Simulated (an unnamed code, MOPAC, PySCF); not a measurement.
Bonds to the group Y in Y-Sn(OCH3)3. Isolated molecules, 0 K electronic values unless said otherwise. Each species was relaxed from one start; no search for lower structures was made at this level. In the def2 sets, heavy atoms carry core potentials. Strings in code marks are SMILES.

Quantity: electronic energy of homolysis of the metal–ligand bond (relaxed doublet parts, no counterpoise, zero-point or spin–orbit term), in kcal/mol. HF references are unrestricted for open shells and restricted for singlets. Semi-empirical values (MOPAC) are differences of heats of formation. In def2-SVP and cc-pVDZ the basis set superposition error makes bonds too strong.

Level 1: CAM-B3LYP-D3(BJ)/def2-SVP // PBE0-D3(BJ)/def2-SVP (PySCF)
Level 2: PBE-D3(BJ)/def2-SVP // PBE0-D3(BJ)/def2-SVP (PySCF)
Level 3: frozen-core MP2/def2-SVP // PBE0-D3(BJ)/def2-SVP (unnamed code)
Level 4: PM7 // PBE0-D3(BJ)/def2-SVP (MOPAC)

```json
[
 {"species": "trifluoromethyl: `F[C](F)(F)[Sn]([O]C)([O]C)[O]C`", "level 1": "___", "level 2": "51.6", "level 3": "61.4", "level 4": "48.0"},
 {"species": "cyclopentyl: `C[O][Sn]([O]C)([O]C)[CH]1CCCC1`", "level 1": "59.5", "level 2": "53.2", "level 3": "68.8", "level 4": "19.7"},
 {"species": "isopropyl: `[Sn]([CH](C)C)([O]C)([O]C)[O]C`", "level 1": "___", "level 2": "___", "level 3": "69.0", "level 4": "21.0"},
 {"species": "methyl: `[CH3][Sn]([O]C)([O]C)[O]C`", "level 1": "68.4", "level 2": "62.7", "level 3": "73.6", "level 4": "___"},
 {"species": "vinyl: `C[O][Sn]([CH]=C)([O]C)[O]C`", "level 1": "___", "level 2": "66.7", "level 3": "86.6", "level 4": "49.3"}
]
```

Task: Fill in the missing entries.

Result: 
- trifluoromethyl: `F[C](F)(F)[Sn]([O]C)([O]C)[O]C`, level 1: 57.6
- isopropyl: `[Sn]([CH](C)C)([O]C)([O]C)[O]C`, level 1: 60.0
- isopropyl: `[Sn]([CH](C)C)([O]C)([O]C)[O]C`, level 2: 53.7
- methyl: `[CH3][Sn]([O]C)([O]C)[O]C`, level 4: 42.2
- vinyl: `C[O][Sn]([CH]=C)([O]C)[O]C`, level 1: 73.9
